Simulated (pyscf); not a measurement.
## Substitution at O: H₃Si–O–SiH₃ + H• → SiH₃• + HO–SiH₃

Gas phase, doublet surface, charge 0. Bonds broken: Si1–O9. Bonds formed: O9–H10. PySCF, gas phase, ωB97X-D3(BJ)/def2-SVP geometries. MP2 and CC: frozen core, UHF for open shells. ΔMP2 is the change of the MP2 total energy from the triple- to the quadruple-zeta basis.

Transition state (Å):

```xyz
10

Si    -0.4032     1.0296    -0.6032
Si    -1.2193    -0.5113     1.8672
H      0.2807     2.1399     0.1096
H     -1.7749     1.4141    -1.0262
H      0.3984     0.6101    -1.7857
H     -0.6262     0.4279     2.8543
H     -2.6835    -0.3015     1.7239
H     -0.9404    -1.9180     2.2675
O     -0.3745    -0.4846     0.3124
H      0.1900    -1.4400    -0.0971
```

One imaginary mode, 1900i cm⁻¹; descent along it reached the two sides named, in the forms told below.

```tsv
bond	change	reactant side (Å)	saddle	product side
Si1–O9	breaks	1.658	1.770	1.856
O9–H10	forms	3.2	1.183	0.985
```

Electronic energies relative to the separated reactants (eV):

```json
[
 {"level": "ωB97X-D3(BJ)/def2-TZVP", "barrier": "1.25", "reaction energy": "+0.46", "reverse barrier": "0.79"},
 {"level": "PBE/def2-TZVP", "barrier": "0.61", "reaction energy": "+0.14", "reverse barrier": "0.47"},
 {"level": "r²SCAN/def2-TZVP", "barrier": "0.77", "reaction energy": "+0.21", "reverse barrier": "0.56"},
 {"level": "B3LYP-D3(BJ)/def2-TZVP", "barrier": "0.87", "reaction energy": "+0.26", "reverse barrier": "0.61"},
 {"level": "PBE0-D3(BJ)/def2-TZVP", "barrier": "0.88", "reaction energy": "+0.26", "reverse barrier": "0.63"},
 {"level": "M06-2X/def2-TZVP", "barrier": "1.05", "reaction energy": "+0.36", "reverse barrier": "0.69"},
 {"level": "ωB97M-D3(BJ)/def2-TZVP", "barrier": "1.10", "reaction energy": "+0.36", "reverse barrier": "0.74"},
 {"level": "HF/def2-TZVP", "barrier": "2.21", "reaction energy": "+0.54", "reverse barrier": "1.68"},
 {"level": "MP2/def2-QZVPP", "barrier": "1.26", "reaction energy": "+0.47", "reverse barrier": "0.79"},
 {"level": "CCSD/def2-TZVPP", "barrier": "1.27", "reaction energy": "+0.24", "reverse barrier": "1.03"},
 {"level": "CCSD(T)/def2-TZVPP", "barrier": "1.16", "reaction energy": "+0.26", "reverse barrier": "0.89"},
 {"level": "CCSD(T)/def2-TZVPP + ΔMP2(QZVPP)", "barrier": "1.11", "reaction energy": "+0.29", "reverse barrier": "0.82"}
]
```

With CCSD(T)/def2-TZVPP + ΔMP2(QZVPP) energies and thermal terms (ideal gas, 1 atm, RRHO with modes under 100 cm⁻¹ raised to 100, one conformer, R ln 2 for rigid chiral ones), in eV:

```json
[
 {"T (K)": "298", "ΔH‡": "1.07", "ΔG‡": "1.42", "ΔH": "+0.40", "ΔG": "+0.28"},
 {"T (K)": "600", "ΔH‡": "1.07", "ΔG‡": "1.77", "ΔH": "+0.36", "ΔG": "+0.16"},
 {"T (K)": "900", "ΔH‡": "1.06", "ΔG‡": "2.13", "ΔH": "+0.31", "ΔG": "+0.07"},
 {"T (K)": "1200", "ΔH‡": "1.05", "ΔG‡": "2.48", "ΔH": "+0.26", "ΔG": "0.00"}
]
```

On the product side the descent ends in an adduct with a Si–Si, O–Si contact, 0.54 eV over the separated species and 0.25 eV under the saddle at ωB97X-D3(BJ)/def2-TZVP. What is counted as broken (O–Si) persists as a longer contact in the product adduct; parting that adduct is a step of its own. The same reactants have a lower exit, to •H₂Si–O–SiH₃ + H₂ (barrier +0.22 eV at ωB97M-D3(BJ), against +1.10 eV here). This is the saddle that the search found; another between the same sides may lie lower. The angle at the attacked O is 121°. The CCSD(T) − MP2 part came from the unnamed code, without density fitting, on the same reference.
